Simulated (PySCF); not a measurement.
Core-level binding energies of `N#CC1CC1`

Species: C4H5N.
Atom-mapped SMILES: `[N:1]#[C:2][CH:3]1[CH2:4][CH2:5]1`

Geometry (PBE0-D3(BJ)/def2-SVP, Å), atoms numbered from 1 in this order:
```
atom  x, y, z in Å
N1     2.8098   -0.3133   -0.1403
C2     1.7029   -0.2018    0.1837
C3     0.3261   -0.0624    0.5750
C4    -0.7595   -0.6616   -0.2897
C5    -0.5953    0.8176   -0.2376
H6     0.1732   -0.0840    1.6583
H7    -0.4432   -1.1859   -1.1942
H8    -1.6029   -1.1185    0.2330
H9    -0.1647    1.3217   -1.1057
H10   -1.3218    1.4115    0.3218
```

Method used: delta-SCF UKS SCAN, pcX-2 on the ionised atom, pcseg-1 elsewhere, spin-free X2C (PySCF 2.14.0). Vertical ΔSCF values, vacuum level as zero.

Task: Give the core binding energies atom by atom.

Result: 
```
atom(s)                   environment  level  binding energy (eV)  above the level's lowest (eV)  count
     N1              nitrile nitrogen   N 1s               404.84                           0.00      1
     C3  sp3 carbon next to a nitrile   C 1s               292.34                          +0.74      1
     C2                nitrile carbon   C 1s               292.21                          +0.61      1
  C4/C5    three-membered-ring carbon   C 1s               291.60                           0.00      2
```

The listed C 1s values span 0.74 eV, from C4/C5 (bonded to 2 C and 2 H) to C3 (bonded to 3 C and H). The widest gap between neighbouring values is 0.61 eV, between 291.60 and 292.21 eV. Summing the Pauling electronegativity differences to the bonded atoms, each weighted by its formal bond order, gives -0.70 for the lowest site and -0.35 for the highest; the largest sum, +1.47, belongs to C2, 0.13 eV below the top.

Task: Express the binding energy of N 1s of N1 in atomic units and per mole.

Result: 404.84 eV = 14.8776 Eh = 39061 kJ/mol.

The first atom of each set that the bonding makes equivalent was ionised and stands for the set. Isolated species at its PBE0-D3(BJ)/def2-SVP geometry, gas phase.

Time and hardware: the PySCF run behind this (10 atoms in its input) took 16 s of wall time on one thread of AMD EPYC 9R45, with a peak memory of 0.51 GiB. The host was shared with other jobs.
